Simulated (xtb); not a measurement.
HLi, charge -1, doublet, at the geometry of the source list (GFN-xTB shapes and energies of metal compounds can be far from the true ones) (a state made from the parent by changing its charge; the spin is typed, not shown lowest). Base run: GFN0-xTB (xtb).

The xtb input:
```
$ xtb mol.xyz --gfn 0 --chrg -1 --uhf 1 --json

# file mol.xyz
2

Li     0.38270000     0.11610000    -0.55960000
H     -0.38270000    -0.11610000     0.55960000
```

Each row names what was changed in the base input (with any setting that the change needs).

```json
[
 {"change": "base", "ΔE vs base (mEh)": "0.000"},
 {"change": "etemp = 10000", "ΔE vs base (mEh)": "-17.688"},
 {"change": "etemp = 3000", "ΔE vs base (mEh)": "-0.083"},
 {"change": "etemp = 10", "ΔE vs base (mEh)": "0.000"},
 {"change": "acc = 30", "ΔE vs base (mEh)": "0.000"}
]
```
